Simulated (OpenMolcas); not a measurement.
**A workflow on LiNH2 (SMILES [Li][NH2])**

Wanted: the energy (UHF/STO-3G), then a single-point energy (CASSCF(4,4)/STO-3G), then the energy (CASPT2(4,4)/STO-3G), then the energy (SC-NEVPT2(4,4)/STO-3G), then a single-point energy (MRCI(4,4)/STO-3G) of LiNH2. 

Program for the calculation: OpenMolcas 26.06.

3 further runs of the same task are left out: 1 that didn't finish, 2 set aside as unsound or not needed.

### 1 The system as given

LiNH2 has 4 atoms, charge 0, and is taken as a singlet. SMILES: `[Li][NH2]`. At this shape a bond of the SMILES string is far longer than usual.

Bond lengths: Li1–N2 1.688 Å, N2–H3 1.015 Å. Angles: Li1–N2–H3 128.4°.

### 2 A single-point energy at UHF/STO-3G (run 1)

File step1.input:

```
* H2LiN Hartree-Fock
>>> EXPORT MOLCAS_PRINT=2

&GATEWAY
  BASLIB=$CurrDir
  COORD
  4
  angstrom
  Li      -2.549683       0.649691      -0.955531
  N       -0.880633       0.845271      -0.796631
  H       -0.285063       1.550741      -1.219261
  H        0.760800      -0.544360       0.549100
  BASIS=STO-3G
  GROUP=NoSym

&SEWARD

&SCF
  UHF
  SCRAMBLE=0.25
  PRORBITALS=1 1
```

The basis set STO-3G is read from a file made from the Basis Set Exchange's data (not shown).

Launch:

```sh
$ export MOLCAS_MEM=1860
$ pymolcas step1.input > step1.log
```

What it wrote (excerpt; [...] marks lines left out):

```text
--- Start Module: gateway ---
[...]
--- Stop Module: gateway /rc=_RC_ALL_IS_WELL_ ---
--- Start Module: seward ---
[...]
      Basis functions           12
--- Stop Module: seward /rc=_RC_ALL_IS_WELL_ ---
--- Start Module: scf ---
[...]
       Convergence after  73 Iterations
[...]
::    Total SCF energy                                -62.0563978074
[...]
      Total spin, S                                     0.9579580210
[...]
      Total electronic charge=   12.000000
      Total            charge=   -0.000000
[...]
      Dipole Moment (debye):
      Origin of the operator (angstrom)=   -1.2911    0.7558   -0.8046
                   X=  3.5492E+00               Y= -5.6442E-01               Z=  1.0776E+00           Total=  3.7519E+00
      Quadrupole Moment (debye*angstrom):
[...]
--- Stop Module: scf /rc=_RC_ALL_IS_WELL_ ---
[...]
```

It took 2.9 s on 1 thread of Intel Xeon Platinum 8375C at 2.90GHz (Ice Lake), shared host; peak memory 0.37 GiB.

### 3 The energy at CASSCF(4,4)/STO-3G (run 2)

File step2.input:

```
&GATEWAY
BasLib = $CurrDir
Coord
4
angstrom
Li      -2.549683       0.649691      -0.955531
N       -0.880633       0.845271      -0.796631
H       -0.285063       1.550741      -1.219261
H        0.760800      -0.544360       0.549100
Basis = STO-3G
Group = NoSym
&SEWARD
&RASSCF
FileOrb = $CurrDir/step1.UnaOrb
Spin = 1
Nactel = 4 0 0
Inactive = 4
Ras2 = 4
OrbListing = Nothing
OrbAppear = Compact
```

The basis set STO-3G is read from a file made from the Basis Set Exchange's data (not shown).

Launch:

```sh
$ export MOLCAS_MEM=1860
$ pymolcas step2.input > step2.log
```

What it wrote (excerpt; [...] marks lines left out):

```text
--- Start Module: gateway ---
[...]
--- Start Module: seward ---
[...]
      Basis functions           12
[...]
      Number of active orbitals                  4
[...]
      Spin quantum number                      0.0
[...]
      Active orbitals                            4
[...]
      Number of CSFs                            20
[...]
      Number of root(s) required                 1
[...]
      Convergence after 28 iterations
[...]
      printout of CI-coefficients larger than  0.05 for root  1
      energy=     -62.061294
      conf/sym  1111     Coeff  Weight
             1  2200  -0.64529 0.41639
             2  2ud0  -0.21376 0.04569
             6  2020   0.64442 0.41527
            10  udud   0.18697 0.03496
            14  0202   0.18915 0.03578
            15  uudd  -0.10777 0.01161
[...]
      Natural orbitals and occupation numbers for root  1
      sym 1:   1.801986   1.000974   0.998450   0.198590
      ************************************************************************************************************************
      *                                                    Final results                                                     *
[...]
::    RASSCF root number  1 Total energy:    -62.06129404
[...]
```

Run time: 2.2 s. Hardware: 1 thread of Intel Xeon Platinum 8375C at 2.90GHz (Ice Lake), shared host; peak memory 0.37 GiB.

### 4 A single-point energy at CASPT2(4,4)/STO-3G (run 3)

File step3.input:

```
* H2LiN CASPT2

&gateway
 baslib=$CurrDir
 coord
 4
 angstrom
 Li      -2.549683       0.649691      -0.955531
 N       -0.880633       0.845271      -0.796631
 H       -0.285063       1.550741      -1.219261
 H        0.760800      -0.544360       0.549100
 basis=STO-3G
 group=NoSym

&seward

&rasscf
 fileorb=$CurrDir/step2.RasOrb
 spin=1
 nactel=4 0 0
 inactive=4
 ras2=4
 orblisting=Nothing
 orbappear=Compact

&caspt2
 imaginary=0.1
 frozen=1
```

The basis set STO-3G is read from a file made from the Basis Set Exchange's data (not shown).

Launch:

```sh
$ export MOLCAS_MEM=1860
$ pymolcas step3.input > step3.log
```

What it wrote:

```text
--- Start Module: gateway ---

                                              &GATEWAY

                       available to each process: 1.9 GB of memory, 1 thread

 Basis Set     1 Label: LI.STO-3G
 Basis set is read from library:.
 basistype.tbl is not found

 Basis Set     2 Label: N.STO-3G
 Basis set is read from library:.
 basistype.tbl is not found

 Basis Set     3 Label: H.STO-3G
 Basis set is read from library:.
 basistype.tbl is not found

++    Symmetry information:
      ---------------------

                    Character Table for C1

                             E
                    a        1  x, y, xy, Rz, z, xz, Ry, yz, Rx, I
--

++    Basis set information:
      ----------------------

      Basis set label: LI.STO-3G.........

      Electronic valence basis set:
      ------------------
      Associated Effective Charge   3.000000 au
      Associated Actual Charge      3.000000 au
      Nuclear Model: Point charge

      Shell  nPrim  nBasis  Cartesian Spherical Contaminant
         s       6       2        X
         p       3       1        X

      Basis set label: N.STO-3G.........

      Electronic valence basis set:
      ------------------
      Associated Effective Charge   7.000000 au
      Associated Actual Charge      7.000000 au
      Nuclear Model: Point charge

      Shell  nPrim  nBasis  Cartesian Spherical Contaminant
         s       6       2        X
         p       3       1        X

      Basis set label: H.STO-3G.........

      Electronic valence basis set:
      ------------------
      Associated Effective Charge   1.000000 au
      Associated Actual Charge      1.000000 au
      Nuclear Model: Point charge

      Shell  nPrim  nBasis  Cartesian Spherical Contaminant
         s       3       1        X
--

++    Molecular structure info:
      -------------------------

                    ************************************************
                    **** Cartesian Coordinates / bohr, angstrom ****
                    ************************************************

     Center  Label                x              y              z                     x              y              z
        1      LI1             -4.818203       1.227738      -1.805692             -2.549683       0.649691      -0.955531
        2      N2              -1.664155       1.597331      -1.505414             -0.880633       0.845271      -0.796631
        3      H3              -0.538691       2.930476      -2.304069             -0.285063       1.550741      -1.219261
        4      H4               1.437704      -1.028691       1.037649              0.760800      -0.544360       0.549100

                    ***************************************
                    *    InterNuclear Distances / bohr    *
                    ***************************************

               1 LI1           2 N2            3 H3            4 H4
    1 LI1      0.000000
    2 N2       3.189793        0.000000
    3 H3       4.632701        1.918800        0.000000
    4 H4       7.232733        4.794235        5.545108        0.000000

                    *******************************************
                    *    InterNuclear Distances / angstrom    *
                    *******************************************

               1 LI1           2 N2            3 H3            4 H4
    1 LI1      0.000000
    2 N2       1.687966        0.000000
    3 H3       2.451520        1.015385        0.000000
    4 H4       3.827397        2.537000        2.934345        0.000000
--

            Nuclear Potential Energy             12.93438910 au

--- Stop Module: gateway /rc=_RC_ALL_IS_WELL_ ---

--- Start Module: seward ---

                                              &SEWARD

                       available to each process: 1.9 GB of memory, 1 thread

               SEWARD will generate:
                  Multipole Moment integrals up to order  2
                  Kinetic Energy integrals
                  Nuclear Attraction integrals (point charge)
                  One-Electron Hamiltonian integrals
                  Velocity integrals
                  Orbital angular momentum around ( -2.4399   1.4282  -1.5206 )
                  Velocity quadrupole around ( -2.4399   1.4282  -1.5206 )
                  Two-Electron Repulsion integrals

                   Integrals are discarded if absolute value <: 1.00E-14
                   Integral cutoff threshold is set to       <: 1.00E-16

            Nuclear Potential Energy             12.93438910 au

      Basis set specifications :
      Symmetry species         a
      Basis functions           12

--- Stop Module: seward /rc=_RC_ALL_IS_WELL_ ---

--- Start Module: rasscf ---

                                              &RASSCF

                       available to each process: 1.9 GB of memory, 1 thread

      Header of the ONEINT file:
      --------------------------

      OrdInt status: non-squared

      Cartesian coordinates in angstrom:
      -----------------------------------------------------
      No.  Label        X            Y            Z
      -----------------------------------------------------
       1   LI1       -2.54968300   0.64969100  -0.95553100
       2   N2        -0.88063300   0.84527100  -0.79663100
       3   H3        -0.28506300   1.55074100  -1.21926100
       4   H4         0.76080000  -0.54436000   0.54910000
      -----------------------------------------------------
      Nuclear repulsion energy =   12.93438910

++    Wave function specifications:
      -----------------------------

      Number of closed shell electrons           8
      Number of electrons in active shells       4
      Max number of holes in RAS1 space          0
      Max nr of electrons in RAS3 space          0
      Number of inactive orbitals                4
      Number of active orbitals                  4
      Number of secondary orbitals               4
      Spin quantum number                      0.0
      State symmetry                             1
--

++    Orbital specifications:
      -----------------------

      Symmetry species                           1
                                                 a
      Frozen orbitals                            0
      Inactive orbitals                          4
      Active orbitals                            4
      RAS1 orbitals                              0
      RAS2 orbitals                              4
      RAS3 orbitals                              0
      Secondary orbitals                         4
      Deleted orbitals                           0
      Number of basis functions                 12
--

++    CI expansion specifications:
      ----------------------------

      Number of CSFs                            20
      Number of spin combinations               21
      Number of determinants                    36
      Number of root(s) required                 1
      Root chosen for geometry opt.              1
      CI root used                               1

      highest root included in the CI            1
      max. size of the explicit Hamiltonian     20
--

++    Optimization specifications:
      ----------------------------

      RASSCF algorithm: Conventional
      Maximum number of macro iterations       200
      Maximum number of SX iterations          100
      Threshold for RASSCF energy            1.000E-08
      Threshold for max MO rotation          1.000E-01
      Threshold for max BLB element          1.000E-04
      Level shift parameter                  5.000E-01
      Make Quasi-Newton update
--

      The MO-coefficients are taken from the file:
      step2.RasOrb
      Title: RASSCF average (pseudo-natural) orbitals

      Total molecular charge    0.00

      ************************************************************************************************************************
      *                                            Wave function control section                                             *
      ************************************************************************************************************************

                                         RASSCF iterations: Energy and convergence statistics
                                         ----------------------------------------------------

          iter iter root      energy       change     param      element    value   shift minimum  type update hh:mm:ss
 Nr of preliminary CI iterations:   1
        1   1    4    1   -62.06129404    0.00E+00   1.38E-04    4  12 1 -5.75E-05   0.28   0.00    SX    NO    0:00:00
        2   1    4    1   -62.06129407   -2.94E-08*  1.37E-04    5  10 1 -6.02E-05   0.28   0.00    SX    NO    0:00:00
        3   1    4    1   -62.06129409   -2.17E-08*  1.40E-04    5  10 1 -6.35E-05   0.28   0.00    SX    NO    0:00:00
        4   1    4    1   -62.06129411   -2.00E-08*  1.45E-04    5  10 1 -6.64E-05   0.28   0.00    SX    NO    0:00:00
        5   1    4    1   -62.06129413   -1.99E-08*  2.17E-04    5  10 1 -6.92E-05   0.28   2.50    LS   YES    0:00:00
        6   1    4    1   -62.06129416   -3.02E-08*  3.26E-04    5  10 1 -7.34E-05   0.28   2.50    LS   YES    0:00:00
        7   1    4    1   -62.06129421   -4.61E-08*  3.72E-03    5  10 1 -7.97E-05   0.28   2.50    QN   YES    0:00:00
        8   1    4    1   -62.06129388    3.29E-07*  3.87E-03    4  12 1  1.02E-04*  0.28  -0.50    LS   YES    0:00:00
        9   1    4    1   -62.06129423   -3.51E-07*  5.74E-03    5  10 1 -8.24E-05   0.28   2.50    LS   YES    0:00:00
       10   1    4    1   -62.06129561   -1.38E-06*  9.95E-03    5  10 1 -1.85E-04*  0.28   2.50    QN   YES    0:00:00
       11   1    4    1   -62.06129389    1.72E-06*  1.02E-02    3  10 1  1.97E-04*  0.28   2.50    LS   YES    0:00:00
       12   1    4    1   -62.06129554   -1.65E-06*  1.48E-02    5  10 1  1.86E-04*  0.28   2.50    LS   YES    0:00:00
       13   1    5    1   -62.06130408   -8.54E-06*  2.36E-02    5  10 1  4.55E-04*  0.28   2.50    QN   YES    0:00:00
       14   1    4    1   -62.06129392    1.02E-05*  2.35E-02    3  10 1 -4.88E-04*  0.28  -0.50    LS   YES    0:00:00
       15   1    5    1   -62.06130398   -1.01E-05*  3.26E-02    5  10 1  4.53E-04*  0.28   2.50    LS   YES    0:00:00
       16   1    5    1   -62.06134817   -4.42E-05*  5.13E-02    5  10 1  1.03E-03*  0.28   2.50    QN   YES    0:00:00
       17   1    5    1   -62.06129447    5.37E-05*  4.81E-02    3  10 1 -1.08E-03*  0.28  -0.50    LS   YES    0:00:00
       18   1    5    1   -62.06134226   -4.78E-05*  6.21E-02    5  10 1  9.77E-04*  0.28   2.50    LS   YES    0:00:00
       19   1    6    1   -62.06151298   -1.71E-04*  9.47E-02    5  10 1  1.99E-03*  0.29   2.50    QN   YES    0:00:00
       20   1    5    1   -62.06130118    2.12E-04*  8.13E-02    3  10 1 -1.96E-03*  0.28  -0.50    LS   YES    0:00:00
       21   1    6    1   -62.06146616   -1.65E-04*  9.58E-02    5  10 1  1.78E-03*  0.29   2.50    LS   YES    0:00:00
       22   1    7    1   -62.06190672   -4.41E-04*  1.48E-01*   5  10 1  3.08E-03*  0.29   2.50    QN   YES    0:00:00
       23   1    5    1   -62.06133204    5.75E-04*  1.16E-01*   4  12 1 -4.12E-03*  0.28  -0.50    LS   YES    0:00:00
       24   1    7    1   -62.06172720   -3.95E-04*  1.25E-01*   5  10 1  2.68E-03*  0.29   2.50    LS   YES    0:00:00
       25   1    9    1   -62.06251258   -7.85E-04*  2.08E-01*   3   8 1  4.51E-03*  0.29   2.50    QN   YES    0:00:00
       26   1    6    1   -62.06137885    1.13E-03*  1.47E-01*   4  12 1 -7.39E-03*  0.29  -0.50    LS   YES    0:00:00
       27   1    8    1   -62.06207524   -6.96E-04*  1.47E-01*   3   8 1  3.47E-03*  0.29   2.50    LS   YES    0:00:00
[... 160 lines of this table left out ...]
      188   1    7    1   -62.06070581    3.62E-03* -2.15E-01*   4  12 1 -1.67E-02*  0.29  -0.50    LS   YES    0:00:00
      189   1    9    1   -62.06246363   -1.76E-03* -1.86E-01*   3   8 1  8.65E-03*  0.29   2.50    LS   YES    0:00:00
      190   1   11    1   -62.06433077   -1.87E-03* -3.91E-01*   3   8 1  8.10E-03*  0.28   2.50    QN   YES    0:00:00
      191   1    7    1   -62.06070575    3.63E-03* -2.15E-01*   4  12 1 -1.67E-02*  0.29  -0.50    LS   YES    0:00:00
      192   1    9    1   -62.06246365   -1.76E-03* -1.86E-01*   3   8 1  8.65E-03*  0.29   2.50    LS   YES    0:00:00
      193   1   11    1   -62.06433083   -1.87E-03* -3.91E-01*   3   8 1  8.10E-03*  0.28   2.50    QN   YES    0:00:00
      194   1    7    1   -62.06070568    3.63E-03* -2.15E-01*   4  12 1 -1.66E-02*  0.29  -0.50    LS   YES    0:00:00
      195   1    9    1   -62.06246367   -1.76E-03* -1.86E-01*   3   8 1  8.65E-03*  0.29   2.50    LS   YES    0:00:00
      196   1   11    1   -62.06433088   -1.87E-03* -3.91E-01*   3   8 1  8.10E-03*  0.28   2.50    QN   YES    0:00:00
      197   1    7    1   -62.06070563    3.63E-03* -2.15E-01*   4  12 1 -1.66E-02*  0.29  -0.50    LS   YES    0:00:00
      198   1    9    1   -62.06246369   -1.76E-03* -1.86E-01*   3   8 1  8.65E-03*  0.29   2.50    LS   YES    0:00:00
      199   1   11    1   -62.06433093   -1.87E-03* -3.91E-01*   3   8 1  8.10E-03*  0.28   2.50    QN   YES    0:00:00
      200   1    7    1   -62.06070557    3.63E-03* -2.15E-01*   4  12 1 -1.66E-02*  0.29  -0.50    LS   YES    0:00:00
      No convergence after200 iterations
      201   1    7    1   -62.06246371   -1.76E-03* -2.15E-01*   3   8 1  8.65E-03*  0.29  -0.50    LS   YES    0:00:00

      ************************************************************************************************************************
                                                      Wave function printout:
                       occupation of active orbitals, and spin coupling of open shells (u,d: Spin up or down)
      ************************************************************************************************************************

      Note: transformation to natural orbitals
      has been made, which may change the order of the CSFs.

      printout of CI-coefficients larger than  0.05 for root  1
      energy=     -62.062464
      conf/sym  1111     Coeff  Weight
             1  2200  -0.63028 0.39725
             6  2020   0.70391 0.49549
            10  udud   0.16461 0.02710
            14  0202   0.17632 0.03109
            15  uudd  -0.10764 0.01159
            20  0022  -0.19210 0.03690

      Natural orbitals and occupation numbers for root  1
      sym 1:   1.824715   0.895691   1.103931   0.175664

      ************************************************************************************************************************
      *                                                    Final results                                                     *
      ************************************************************************************************************************

++    Final optimization conditions:
      ------------------------------

      Average CI energy                             -62.06246371
      RASSCF energy for state  1                    -62.06246371
      Super-CI energy                                -0.00051980
      RASSCF energy change                           -0.00175814
      Max change in MO coefficients               2.018E-01
      Max non-diagonal density matrix element    -2.148E-01
      Maximum BLB matrix element                  8.648E-03
      (orbital pair   3,   8 in symmetry   1)
      Norm of electronic gradient            1.595E-02
--

      Final state energy(ies):
      ------------------------

::    RASSCF root number  1 Total energy:    -62.06246371
      Von Neumann Entropy (Root   1) =  1.42119

      Mulliken population analysis for root number:  1
      -----------------------------------------------

++    Molecular charges:
      ------------------

      Mulliken charges per centre
      ---------------------------

                LI1     N2      H3      H4
      Total    2.9641  7.1947  0.8403  1.0008

      N-E      0.0359 -0.1947  0.1597 -0.0008

      Total electronic charge=   12.000000

      Total            charge=   -0.000000
--

      Expectation values of various properties for root number:  1
      -----------------------------------------------------------

++    Molecular properties:
      ---------------------

      Charge (e):
                      =   -0.0000
      Dipole Moment (debye):
      Origin of the operator (angstrom)=   -1.2911    0.7558   -0.8046
                   X= -5.0420E-01               Y= -1.8245E+00               Z= -4.1587E-01           Total=  1.9380E+00
      Quadrupole Moment (debye*angstrom):
      Origin of the operator (angstrom)=   -1.2911    0.7558   -0.8046
                  XX= -7.6122E+00              XY=  5.1093E+00              XZ= -6.5072E-01              YY= -1.1475E+01
                  YZ=  4.2671E-01              ZZ= -1.0406E+01
      In traceless form (debye*angstrom)
                  XX=  3.3286E+00              XY=  7.6640E+00              XZ= -9.7608E-01              YY= -2.4660E+00
                  YZ=  6.4007E-01              ZZ= -8.6261E-01
--

      Average orbitals are written to the RASORB file
      Natural orbitals for root   1 are written to the RASORB.1 file
      Spin density orbitals for root   1 are written to the SPDORB.1 file

--- Stop Module: rasscf /rc=_RC_NOT_CONVERGED_ ---
--- Module rasscf spent 4 seconds ---

.#######################.
.# Convergence problem #.
.#######################.

    Timing: Wall=5.62 User=4.28 System=0.78
```

Wall time 6 s (1 thread of Intel Xeon Platinum 8375C at 2.90GHz (Ice Lake), shared host); peak memory 0.37 GiB.

No converged result was reached.

(Continued in part 2 of 3.)
